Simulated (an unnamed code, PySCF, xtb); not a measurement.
Protons, H atoms and electrons added to or taken from CCO. Isolated molecules, 0 K electronic values unless said otherwise. One relaxed conformer stands for each flexible species; it need not be the lowest. Strings in code marks are SMILES.

Quantity: gas-phase deprotonation enthalpy at 298 K, in kcal/mol. Thermal and zero-point terms are GFN2-xTB rigid-rotor harmonic values (xtb).

Level 1: frozen-core CCSD(T)/aug-cc-pVTZ // B3LYP-D3(BJ)/def2-TZVPD (unnamed code)
Level 2: B3LYP-D3(BJ)/def2-TZVPD (PySCF)
Level 3: PBE-D3(BJ)/def2-TZVPD // B3LYP-D3(BJ)/def2-TZVPD (PySCF)
Level 4: HF/aug-cc-pVTZ // B3LYP-D3(BJ)/def2-TZVPD (unnamed code)

```tsv
species	level 1	level 2	level 3	level 4
proton removed from C2: `C[CH-]O` (not the most acidic site; C–C–O–H torsion 120°)	413.5	414.2	410.0	424.6
proton removed from O3: `CC[O-]`	379.1	376.6	371.8	388.9
```
